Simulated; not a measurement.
**A barrier at the coupled-cluster level**

Start structure (CH₆FSi, doublet), relaxed at PBE0-D4/def2-TZVP:

F1  (0.333, -0.419, -1.426)
C2  (-0.574, 0.616, -1.513)
Si3  (0.856, -0.936, 1.700)
H4  (-1.474, 0.349, -0.956)
H5  (-0.820, 0.782, -2.564)
H6  (-0.126, 1.517, -1.087)
H7  (1.101, -1.183, 3.147)
H8  (-0.575, -1.165, 1.370)
H9  (1.278, 0.440, 1.329)
(Å)

The step: CH₃F ([CH3][F]) + SiH₃ → SiH₃F ([F][SiH3]) + CH₃; bonds formed: F1–Si3; bonds broken: F1–C2. Basis: def2-TZVPP and def2-QZVPP; cores frozen in the correlated methods; orbitals are unrestricted. Extrapolation: Hartree–Fock as exp(−7.88 √X), correlation as X^−2.97. Energies below are by CCSD(T) at an estimated basis limit (MP2 extrapolated from triple and quadruple zeta, plus CCSD(T) − MP2 in triple zeta).

Q: What are the electronic barrier and the energy of the step, from the start structure to the end structure? (An estimate is asked for; the value comes from the calculation.)

A: By the calculation: Barrier 105.4 kJ/mol; step energy -164.8 kJ/mol (downhill); reverse barrier, their difference, 270.1 kJ/mol. Barrier and step energy count from the start structure, the reverse barrier from the end structure.

The saddle point: One imaginary mode of 853i cm⁻¹.
```
  pair  start (Å)  saddle (Å)  end (Å)
F1–Si3       3.21        1.99     1.60
 F1–C2       1.38        1.65     3.38
```

Zero-point energy (harmonic, PBE0-D4): ZPE is 161.5 kJ/mol at the start and 156.5 kJ/mol at the saddle, so the barrier goes from 105.4 to 100.3 kJ/mol.

The T1 diagnostic stays at or below 0.025. ⟨S²⟩ of the unrestricted Hartree–Fock references: 0.75 to 0.78 (a pure state has 0.75).

Radical steps of this kind take place in plasma deposition and etching.

Labels in which every atom is bracketed show which atoms are joined, not bond orders.

For scale, one of the runs: CCSD(T)/def2-TZVPP, 188 basis functions (an equivalent command: `dft run in.yaml --threads 4`). The run took 110 s on 4 CPU threads (shared host), with 5 GiB of host memory at its peak.
